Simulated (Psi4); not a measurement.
# C2H3F+ (SMILES [CH2][CH+]F): a chain of runs

Aim: a structure relaxation (UB97-3c/def2-mTZVP), then vibrational wavenumbers, then the energy (UCCSD(T)/cc-pVDZ) of C2H3F+. 

The calculation is run with Psi4 1.11.

## (1) The structure to begin with

C2H3F+: 6 atoms, total charge +1, spin state doublet. As SMILES, `[CH2][CH+]F`. The shape is that of a GFN2-xTB optimisation. This is one conformer, not always the lowest. The run starts from this shape.

Bond lengths: C1–C2 1.360 Å, C2–F3 1.280 Å, C1–H4 1.096 Å, C1–H5 1.089 Å, C2–H6 1.105 Å. Angles: C1–C2–F3 124.7°, C1–C2–H6 122.0°, F3–C2–H6 113.2°, C2–C1–H4 122.0°, C2–C1–H5 122.1°, H4–C1–H5 115.8°.

## (2) A structure relaxation at UB97-3c/def2-mTZVP (density fitting) (run 1)

calc.inp

```
memory 1600 MB

molecule {
  1 2
  C     -0.480680     0.249980    -0.453480
  C      0.478630    -0.197740     0.400480
  F      0.828510    -1.422560     0.525540
  H     -1.306900    -0.389170    -0.783880
  H     -0.513400     1.283180    -0.797340
  H      0.993850     0.476310     1.108680
  symmetry c1
}

set reference uks
set geom_maxiter 60

e, wfn = optimize('b97-3c', return_wfn=True)
print_variables()
```

Started as:

```bash
$ psi4 calc.inp calc.out -n 1
```

calc.out:

```text
[...]
  Running in c1 symmetry.
[...]
  Nuclear repulsion =   67.914506178827054
[...]
  Multiplicity = 2
[...]
  Nalpha       = 12
  Nbeta        = 11
[...]
    Number of basis functions: 66
[...]
   @DF-UKS iter   1:  -177.24223846561446    7.21276e-02   8.01208e-03 DIIS/ADIIS
[...]
   @DF-UKS iter   7:  -177.38540394262435   -4.17799e-12   6.23180e-09 DIIS
[...]
   @S^2 Observed:                7.526779651E-01
[...]
  @DF-UKS Final Energy:  -177.38540394262435
   => Energetics <=
    Nuclear Repulsion Energy =             67.7896920616384193
    One-Electron Energy =                -370.1645187435730122
    Two-Electron Energy =                 146.9353361432848146
    DFT Exchange-Correlation Energy =     -21.9255246449543613
    Empirical Dispersion Energy =          -0.0203887590202372
    VV10 Nonlocal Energy =                  0.0000000000000000
    Total Energy =                       -177.3854039426243503
[...]
 Multipole Moments:
 ------------------------------------------------------------------------------------
     Multipole            Electronic (a.u.)      Nuclear  (a.u.)        Total (a.u.)
 ------------------------------------------------------------------------------------
 L = 1.  Multiply by 2.5417464519 to convert [e a0] to [Debye]
 Dipole X            :          1.2350890           -1.6597059           -0.4246170
 Dipole Y            :         -2.3228959            3.5873072            1.2644113
 Dipole Z            :          1.1986042           -1.6390696           -0.4404654
 Magnitude           :                                                    1.4046513
[...]
  -Total Gradient:
     Atom            X                  Y                   Z
    ------   -----------------  -----------------  -----------------
       1        0.000066011233    -0.000072002559     0.000024070617
       2       -0.000018602838     0.000005314771     0.000007172361
       3        0.000020589295    -0.000028131661     0.000013533819
       4        0.000016361322    -0.000028452664     0.000028657501
       5        0.000007146586    -0.000028259167     0.000018310996
       6        0.000013993124    -0.000036886678     0.000009775770
[...]
```

The script printed:

```text
Optimizer: Optimization complete!
```

Wall time 58 s (1 thread of Intel Xeon Platinum 8259CL at 2.50GHz (Skylake/Cascade Lake), shared host); peak memory 0.48 GiB.

Steps, from the record of the run:

| step | energy from the first frame kept (eV) | largest force (eV/Å) |
| --- | --- | --- |
| 0 | 0.0000 | 2.5135 |
| 1 | -0.0966 | 0.6694 |
| 2 | -0.1358 | 0.4264 |
| 3 | -0.1478 | 0.3131 |
| 4 | -0.1518 | 0.1407 |
| 5 | -0.1527 | 0.0297 |
| 6 | -0.1527 | 0.0112 |
| 7 | -0.1528 | 0.0052 |

After the run. Bond lengths: C1–C2 1.403 Å, C2–F3 1.277 Å, C1–H4 1.083 Å, C1–H5 1.082 Å, C2–H6 1.086 Å. Angles: C1–C2–F3 119.3°, C1–C2–H6 125.5°, F3–C2–H6 115.2°, C2–C1–H4 120.6°, C2–C1–H5 119.3°, H4–C1–H5 120.1°.

## (3) Vibrational wavenumbers at UB97-3c/def2-mTZVP (density fitting) (run 2)

calc.py

```python
import psi4

psi4.set_memory('1600 MB')
psi4.set_num_threads(1)
psi4.set_output_file('c2h3f.out', False)

m = psi4.geometry("""
1 2
C
C 1 1.403374
F 2 1.277313 1 119.34996
H 1 1.082748 2 120.55852 3 0.0203
H 1 1.081557 4 120.10932 2 -179.97726
H 2 1.085944 3 115.19936 1 -179.99333
symmetry c1
""")

psi4.set_options({
    'reference': 'uks',
    't': 400.0,
    'rotational_symmetry_number': 1,
})

energy_value, wavefunction = psi4.frequency("b97-3c", molecule=m, return_wfn=True)
print(f'b97-3c energy: {energy_value:.10f} Eh')
print('wavenumbers / cm^-1:', wavefunction.frequencies().np.round(1))
```

Started as:

```bash
$ python calc.py
```

c2h3f.out:

```text
[...]
  Running in c1 symmetry.
[...]
  Nuclear repulsion =   67.789684255392672
[...]
  Multiplicity = 2
[...]
  Nalpha       = 12
  Nbeta        = 11
[...]
    Number of basis functions: 66
[...]
   @DF-UKS iter   1:  -177.25926555792606    3.08485e-02   7.63984e-03 DIIS/ADIIS
[...]
   @DF-UKS iter  12:  -177.38540215133119   -1.62004e-12   6.01244e-09 DIIS
[...]
   @S^2 Observed:                7.526747237E-01
[...]
  @DF-UKS Final Energy:  -177.38540215133119
   => Energetics <=
    Nuclear Repulsion Energy =             67.7983494834041807
    One-Electron Energy =                -370.1801001723530362
    Two-Electron Energy =                 146.9430151542762246
    DFT Exchange-Correlation Energy =     -21.9262572157985751
    Empirical Dispersion Energy =          -0.0204094008599874
    VV10 Nonlocal Energy =                  0.0000000000000000
    Total Energy =                       -177.3854021513311920
[...]
  -Total Gradient:
     Atom            X                  Y                   Z
    ------   -----------------  -----------------  -----------------
       1        0.000027987070     0.000443215281    -0.000320869970
       2       -0.000017751263     0.000598502468     0.000537814781
       3        0.000004408258    -0.000121836496    -0.000039662837
       4       -0.000009822155    -0.000067631610     0.000093986978
       5       -0.000007934391    -0.000484837522     0.000462551239
       6        0.000003317058    -0.000501558822    -0.000536330867
[...]
  ==> Harmonic Vibrational Analysis <==
[...]
  Freq [cm^-1]                 369.5030            486.2862            848.5649
[...]
  IR activ [km/mol]             2.1668             13.0288             25.5472
[...]
  Freq [cm^-1]                 976.3385            998.2023           1234.5680
[...]
  IR activ [km/mol]            14.2123             12.1326             12.7237
[...]
  Freq [cm^-1]                1319.2562           1441.7251           1546.1014
[...]
  IR activ [km/mol]            90.1044             10.1189             80.1995
[...]
  Freq [cm^-1]                3112.9383           3141.2415           3232.8440
[...]
  IR activ [km/mol]            41.0470              7.8131             30.8197
[...]
  Total E_0, Enthalpy at 0 [K]                                                         -177.34278496 [Eh]
[...]
  Total H, Enthalpy at  400.00 [K]                                                     -177.33600337 [Eh]
[...]
  Total G, Gibbs energy at  400.00 [K]                                                 -177.37842617 [Eh]
[...]
```

The script printed:

```text
Warning: used thermodynamics relations inappropriate for low-frequency modes: ['369.5030' '486.2862']
b97-3c energy: -177.3854039429 Eh
wavenumbers / cm^-1: [ 369.5  486.3  848.6  976.3  998.2 1234.6 1319.3 1441.7 1546.1 3112.9
 3141.2 3232.8]
```

Run time: 4.1 min. Hardware: 1 thread of Intel Xeon Platinum 8259CL at 2.50GHz (Skylake/Cascade Lake), shared host; peak memory 0.47 GiB.

## (4) A single-point energy at UCCSD(T)/cc-pVDZ (run 3)

job.dat

```
memory 1.6 GB

molecule {
  1 2
  C
  C 1 1.403374
  F 2 1.277313 1 119.34996
  H 1 1.082748 2 120.55852 3 0.0203
  H 1 1.081557 4 120.10932 2 -179.97726
  H 2 1.085944 3 115.19936 1 -179.99333
  units angstrom
}

set globals {
  reference   uhf
  scf_type    pk
  freeze_core true
}

e, wfn = energy('ccsd(t)/cc-pVDZ', return_wfn=True)
print_variables()
```

Started as:

```bash
$ psi4 -i job.dat -o job.out -n 1
```

job.out:

```text
[...]
  Running in c1 symmetry.
[...]
  Nuclear repulsion =   67.789684255392658
[...]
  Multiplicity = 2
[...]
  Nalpha       = 12
  Nbeta        = 11
[...]
    Number of basis functions: 57
[...]
   @UHF iter   1:  -176.51327561373097   -3.30068e-01   5.39765e-03 ADIIS/DIIS
[...]
   @UHF iter  15:  -176.57296678457919   -4.00746e-12   3.51525e-09 DIIS
[...]
   @S^2 Observed:                7.551932766E-01
[...]
    Orbital Energies [Eh]
    ---------------------
    Alpha Occupied:
       1A    -26.631088     2A    -11.696333     3A    -11.589175
       4A     -1.967367     5A     -1.380473     6A     -1.158620
       7A     -1.056242     8A     -1.010959     9A     -0.997845
      10A     -0.885503    11A     -0.858259    12A     -0.722240
    Alpha Virtual:
      13A     -0.172326    14A     -0.023491    15A     -0.004763
      16A      0.034491    17A      0.087548    18A      0.179770
      19A      0.333950    20A      0.358089    21A      0.404044
      22A      0.412965    23A      0.460497    24A      0.492983
      25A      0.593957    26A      0.620893    27A      0.690553
[...]
  @UHF Final Energy:  -176.57296678457919
   => Energetics <=
    Nuclear Repulsion Energy =             67.7896842553926575
    One-Electron Energy =                -369.7620095039369517
    Two-Electron Energy =                 125.3993584639650720
    Total Energy =                       -176.5729667845791937
  UHF NO Occupations:
  HONO-2 :   10  A 1.9995383
  HONO-1 :   11  A 1.9987020
[...]
 Multipole Moments:
 ------------------------------------------------------------------------------------
     Multipole            Electronic (a.u.)      Nuclear  (a.u.)        Total (a.u.)
 ------------------------------------------------------------------------------------
 L = 1.  Multiply by 2.5417464519 to convert [e a0] to [Debye]
 Dipole X            :          0.0001607           -0.0002270           -0.0000663
 Dipole Y            :         -1.4772732            2.7118695            1.2345963
 Dipole Z            :          2.2597824           -3.3099418           -1.0501593
 Magnitude           :                                                    1.6208216
[...]
      * MP2 total energy                      = -176.982389381860060
[...]
      * CCSD total energy                     = -177.012728409229140
[...]
      * CCSD(T) total energy                     = -177.023793288764296
[...]
```

It took 22 s on 1 thread of Intel Xeon Platinum 8259CL at 2.50GHz (Skylake/Cascade Lake), shared host; peak memory 0.28 GiB.

## (5) What came out

| quantity | value |
| --- | --- |
| run 1, UB97-3c/def2-mTZVP: total energy at the end | -177.38540 Eh |
| run 1, UB97-3c/def2-mTZVP: HOMO energy (highest over α and β) | -15.19 eV |
| run 1, UB97-3c/def2-mTZVP: LUMO energy (lowest over α and β) | -13.60 eV |
| run 1, UB97-3c/def2-mTZVP: ⟨S²⟩ | 0.753 |
| run 2, UB97-3c/def2-mTZVP: lowest harmonic wavenumber | 370 cm⁻¹ |
| run 2, UB97-3c/def2-mTZVP: highest harmonic wavenumber | 3233 cm⁻¹ |
| run 2, UB97-3c/def2-mTZVP: zero-point energy | 111.9 kJ/mol |
| run 2, UB97-3c/def2-mTZVP: ideal-gas entropy at 400 K (symmetry number 1 as used) | 66.6 cal/(mol K) |
| run 3, UCCSD(T)/cc-pVDZ: total energy | -177.02379 Eh |
| run 3, UCCSD(T)/cc-pVDZ: HOMO energy (Hartree–Fock orbitals) (highest over α and β) | -19.65 eV |
| run 3, UCCSD(T)/cc-pVDZ: LUMO energy (Hartree–Fock orbitals) (lowest over α and β) | -7.43 eV |
| run 3, UCCSD(T)/cc-pVDZ: correlation energy (3 core orbitals frozen) | -450.8 mEh |
| run 3, UCCSD(T)/cc-pVDZ: (T) correction | -11.06 mEh |
| run 3, UCCSD(T)/cc-pVDZ: ⟨S²⟩ of the reference determinant | 0.755 |
| run 3, UCCSD(T)/cc-pVDZ: T1 diagnostic | 0.028 |

**Reading.** The optimisation (run 1, UB97-3c/def2-mTZVP) took 8 steps and changed the energy by -0.153 eV. All 12 modes (run 2, UB97-3c/def2-mTZVP) are real, so the shape is a minimum at this level. The triples (run 3, UCCSD(T)/cc-pVDZ) make up 2.5 % of the correlation energy.
